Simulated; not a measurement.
Input file for the program: U-PBE/def2-TZVPP on Na2, a point of a bond scan (R = 4.583 Å).

Input:
```yaml
crystal:
  periodic: [false, false, false]
  atoms:
    - {symbol: Na, position_ang: [-0.00000000, -0.00000000, -1.52777963]}
    - {symbol: Na, position_ang: [0.00000000, 0.00000000, 3.05555926]}
basis:
  gaussian:
    orbitals: def2-TZVPP
hamiltonian:
  xc: {name: PBE}
magnetization: {spin_polarized: true, initial_magnetization: 0}
```

Output:

```
WARN dft: RAYON_NUM_THREADS=2 ignored (pool sized by the plan → 2); use --threads N
Functional definition: PBE
integrals: 0.02 GiB planned
554 factors; their error is unknown
mean field: 0.16 GiB planned
mean field evaluation 1: about -8825.4022 eV, gradient 4.6e0 eV
mean field evaluation 2: about -8825.4414 eV, gradient 4.1e0 eV
mean field evaluation 4: about -8825.5231 eV, gradient 9.2e-2 eV
mean field evaluation 8: about -8825.5129 eV, gradient 4.7e-3 eV
mean field evaluation 16: about -8825.5246 eV, gradient 1.7e-1 eV
mean field evaluation 32: about -8824.8749 eV, gradient 2.0e0 eV
mean field evaluation 64: about -8824.9315 eV, gradient 1.5e0 eV
mean field -8825.52896858 eV, -324.3322074368 hartree, gradient 6.8e-6 eV, S^2 0.324822; 9 other end points of the search recorded, 0 dependent functions left out
reference -8825.52901846 eV, -324.3322092698 hartree; 11, 11 occupied and 53, 53 virtual orbitals, 554 factors
Total energy: -8825.52901846 eV, -324.3322092698 hartree
```

Self-consistency was reached. Its determinant has ⟨S²⟩ = 0.32, a mixture of spin states.

Cost: roughly 4 core-seconds.
